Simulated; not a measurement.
**Relative stability**

The two ends of one reaction step of C2H4NS, doublet (PBE0-D4/def2-TZVP).

A:

| atom | x (Å) | y (Å) | z (Å) |
| --- | --- | --- | --- |
| H1 | 2.4900 | -0.9946 | 0.2123 |
| C2 | -0.9004 | 1.2872 | -0.1178 |
| C3 | -1.1031 | 0.0991 | -0.7829 |
| N4 | -1.2605 | -0.9147 | -1.3345 |
| S5 | 1.6645 | -1.1825 | 1.2532 |
| H6 | -0.1220 | 1.3409 | 0.6318 |
| H7 | -1.5133 | 2.1485 | -0.3438 |
| H8 | 0.7448 | -1.7840 | 0.4816 |

B:

```
8
angstrom
H 0.4719 0.9463 0.6660
C -0.4322 1.0891 0.0704
C -0.7632 -0.1551 -0.5916
N -1.0044 -1.1545 -1.1060
S 2.1312 -1.8572 0.8628
H -1.2486 1.3959 0.7257
H -0.2553 1.8729 -0.6674
H 1.1005 -2.1374 0.0400
```

Computed with an electronic-structure code (basis: def2-TZVPP); correlated methods freeze the cores; orbitals are unrestricted. B3LYP uses VWN-RPA correlation.

Which structure is lower at CCSD(T), and by how much? (Judge from chemistry; the value comes from the calculation.)

By the calculation: B, by 9.31 kcal/mol (electronic energy, against the other). By their contacts, A is a complex of C₂H₂N ([CH2][C][N]) + H₂S and B is a complex of C₂H₃N (CC#N) + HS.

All methods give the same order:

```tsv
method	E(B) − E(A) (kcal/mol)
SPW92	-3.60
PBE-D4	-4.28
BLYP-D4	-4.64
r2SCAN-D4	-3.35
B97M-V	-4.10
PBE0-D4	-6.07
B3LYP-D4	-6.15
r2SCAN0-D4	-5.01
BHLYP-D4	-7.85
CAM-B3LYP-D4	-7.62
wB97X-V	-7.89
wB97M-V	-7.49
B2PLYP	-8.48
PBE-QIDH	-9.45
RPA on PBE	-10.74
HF	-8.03
MP2	-18.80
CCSD	-9.60
CCSD(T)	-9.31
```

The T1 diagnostic stays at or below 0.029. ⟨S²⟩ of the unrestricted Hartree–Fock references: 0.76 to 0.93 (a pure state has 0.75). The unrestricted reference is spin-contaminated, which hurts MP2 most.

Labels in which every atom is bracketed show which atoms are joined, not bond orders.

For scale, one of the runs: CCSD(T)/def2-TZVPP, 191 basis functions, launched by `dft run in.yaml --threads 4 --pin off --events-out ev --progress --plain --max-ram 9574MiB`. Time: 2.6 min of wall clock on 4 CPU threads of an Arm Neoverse V1; the host was shared. Peak host memory: 5.4 GiB.
